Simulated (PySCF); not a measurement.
## Building multiplets from coupling constants

Geometry (Å), atoms numbered from 1 in this order:
```xyz
9

F     2.570   -0.083    0.031
C     1.312    0.328   -0.106
C     0.293   -0.482    0.113
C    -1.131   -0.048   -0.038
F    -1.801   -0.190    1.134
F    -1.232    1.258   -0.378
H     1.242    1.359   -0.424
H     0.436   -1.500    0.440
H    -1.676   -0.636   -0.797
```

- B3LYP/pcJ-1 coupling constants
- PBE0/pcSseg-1 with gauge-including orbitals
- structure optimised with GFN2-xTB
- program: PySCF 2.14.0 with density-fitted response routines
- rapidly exchanging positions averaged, one conformer, no solvent model, non-relativistic Hamiltonian

Referencing at the same level of theory: CFCl3 for 19F; 1H against TMS.

Spectrometer: 400 MHz for 1H. First-order analysis; couplings under 1 Hz (under 4 Hz in carbon signals) are ignored, and nearly equal couplings are merged; the smaller ones broaden or split the lines further.

Question: What pattern does F1 show (19F)?

Answer: A doublet of doublets of doublets at δ -118.5: 84.4 Hz to H7 (1 × 1H, 2 bonds away), 14.8 Hz to H8 (1 × 1H, 3 bonds away), 7.0 Hz to H9 (1 × 1H, 4 bonds away). Lines in Hz from the centre (relative intensity): +53.1 (1), +46.1 (1), +38.3 (1), +31.3 (1), -31.3 (1), -38.3 (1), -46.1 (1), -53.1 (1). The outer lines are 106.2 Hz apart, the sum of the couplings kept, or 0.282 ppm at this field.

Question: What pattern does F5/F6 show (19F)?

Answer: A doublet of doublets of doublets at δ -141.3: 62.4 Hz to H9 (1 × 1H, 2 bonds away), 12.8 Hz to H8 (1 × 1H, 3 bonds away), 2.4 Hz to H7 (1 × 1H, 4 bonds away). Lines in Hz from the centre (relative intensity): +38.8 (1), +36.4 (1), +26.0 (1), +23.6 (1), -23.6 (1), -26.0 (1), -36.4 (1), -38.8 (1). The outer lines are 77.6 Hz apart, the sum of the couplings kept, or 0.206 ppm at this field.

Question: What pattern does H9 show (1H)?

Answer: A triplet of doublets of triplets at δ 6.71: 62.4 Hz to F5/F6 (2 × 19F, 2 bonds away), 7.0 Hz to F1 (1 × 19F, 4 bonds away), 2.1 Hz to H8 and H7 (2 × 1H, 3 or 4 bonds away). Lines in Hz from the centre (relative intensity): +68.0 (1), +65.9 (2), +63.8 (1), +61.0 (1), +58.9 (2), +56.8 (1), +5.6 (2), +3.5 (4), +1.4 (2), -1.4 (2), -3.5 (4), -5.6 (2), -56.8 (1), -58.9 (2), -61.0 (1), -63.8 (1), -65.9 (2), -68.0 (1). The outer lines are 136.0 Hz apart, the sum of the couplings kept, or 0.340 ppm at this field.

Unscaled 3J(H,H) at this level run about 10 % above measured values. Couplings across =CH–CH2 type bonds come from one rotamer and its mirror image, and can be 1–2 Hz further off. 3J across rotatable bonds or in flexible rings reflects this conformer alone.

Wall times with 9 atoms in the input: PBE0/pcSseg-1 NMR shielding, 13 s; B3LYP/pcJ-1 indirect spin-spin coupling, 62 s. They ran on one thread (processor not recorded). Each time covers all that its run computed.
